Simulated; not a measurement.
# CH₆AlF: search for a transition state

Aim: find the saddle point of a four-centre ligand exchange that is to form Al1–C6, F2–H5 and break Al1–F2, H5–C6, prove it by its vibrations, and relax downhill on both sides to see what it joins.

Program: an electronic-structure code, Gaussian basis. Level of theory: PBE0-D4, def2-SVP first, then def2-TZVP. These are calculated values, not measurements.

31 further runs of the same task are left out: 31 set aside as unsound or not needed.

**1. Starting geometry**

The guess: 9 atoms, charge 0, spin multiplicity 1.

Atoms are counted from 1 here; the program's logs count them from 0.

Bond lengths: Al1–F2 2.108 Å, Al1–H3 1.536 Å, Al1–H4 1.538 Å, Al1–H5 1.826 Å, Al1–C6 2.290 Å, C6–H7 1.090 Å, C6–H8 1.099 Å, C6–H9 1.098 Å. Angles: F2–Al1–H3 113.8°, F2–Al1–H4 113.8°, F2–Al1–H5 35.1°, F2–Al1–C6 72.6°, H3–Al1–H4 118.0°, H3–Al1–H5 121.2°, H3–Al1–C6 114.3°, H4–Al1–H5 120.6°, H4–Al1–C6 116.0°, H5–Al1–C6 37.6°, Al1–C6–H7 147.9°, Al1–C6–H8 88.7°, Al1–C6–H9 95.8°, H7–C6–H8 105.9°, H7–C6–H9 106.7°, H8–C6–H9 106.8°.

Geometry (Å):

```xyz
9
charge 0, multiplicity 1
Al   -0.57330   -1.06900    0.18340
F    -1.71240    0.40070   -0.80950
H    -0.14700   -2.23780   -0.71790
H    -1.07730   -1.39480    1.59900
H    -0.58300    0.64880   -0.43550
C     0.73760    0.79880   -0.00940
H     0.79390    1.87370   -0.18280
H     1.06620    0.64390    1.02740
H     1.49520    0.33570   -0.65480
```

Distances that are to change: Al1–C6 2.29 Å, F2–H5 1.22 Å, Al1–F2 2.11 Å, H5–C6 1.40 Å.

**2. Constrained relaxation of the guess**

Input file hold/in.yaml:

```yaml
crystal:
  periodic: [false, false, false]
  atoms:
    - {symbol: Al, position_ang: [-0.573300, -1.069000, 0.183400]}
    - {symbol: F, position_ang: [-1.712400, 0.400700, -0.809500]}
    - {symbol: H, position_ang: [-0.147000, -2.237800, -0.717900]}
    - {symbol: H, position_ang: [-1.077300, -1.394800, 1.599000]}
    - {symbol: H, position_ang: [-0.583000, 0.648800, -0.435500]}
    - {symbol: C, position_ang: [0.737600, 0.798800, -0.009400]}
    - {symbol: H, position_ang: [0.793900, 1.873700, -0.182800]}
    - {symbol: H, position_ang: [1.066200, 0.643900, 1.027400]}
    - {symbol: H, position_ang: [1.495200, 0.335700, -0.654800]}
basis:
  gaussian: {orbitals: def2-SVP}
hamiltonian: {xc: pbe0, dispersion: d4}
relax: {f_tol: 0.08, max_steps: 120, escape_saddle: false, constraints: [{distance: [0, 5]}, {distance: [1, 4]}, {distance: [0, 1]}, {distance: [4, 5]}]}
```

No record of the launch command was kept for these runs.

The runs that follow: Saddle search in the small basis; Saddle search in triple zeta; Vibrations at the point found; Relaxing after a step of 0.30 Å one way along the mode; Relaxing after a step of 0.30 Å the other way along the mode.

Before running it: what results should come out? Wanted: imaginary mode; barrier from the start side; barrier from the end side; energy of the step; pairs that change; zero-point energy at the saddle.

The runs gave:

```
                       quantity                                                       value
                 imaginary mode                                                   434i cm⁻¹
    barrier from the start side                                               41.8 kcal/mol
      barrier from the end side                                                1.5 kcal/mol
             energy of the step                                              +40.2 kcal/mol
              pairs that change  Al1–C6 formed, F2–H5 formed, Al1–F2 loosened, H5–C6 broken
zero-point energy at the saddle                                                    1.608 eV
```

The point has a single imaginary mode (434i cm⁻¹), as a transition state must. It joins the planned start and end. A bond meant to break is only loosened at the end: the products stay bound as an adduct. At PBE0-D4/def2-TZVP the electronic barrier is 41.8 kcal/mol, about 70 kT at 298 K, and the step runs 40.2 kcal/mol uphill. A step off the saddle overshot and began above it in energy, so the link to its end is likely but not proven. Lower complexes than these ends may exist.

Timing: 135 of the runs behind this (inputs of 2 to 9 atoms) needed 0.15 s to 4.2 min of wall time each (median 1.7 s), on 2 threads (processor not recorded). Among them: PBE0-D4/def2-TZVP relaxation (4 runs, 2 to 7 atoms), 0.5 to 5.5 s each; PBE0-D4/def2-SVP (9 atoms), 6.5 s; PBE0-D4/def2-TZVP vibrational analysis (7 runs, 2 to 9 atoms), 1.2 to 80 s each; PBE0-D4/def2-TZVP (2 runs, 9 atoms), 54 to 72 s each. This isn't a like-for-like benchmark. The program was a development build.
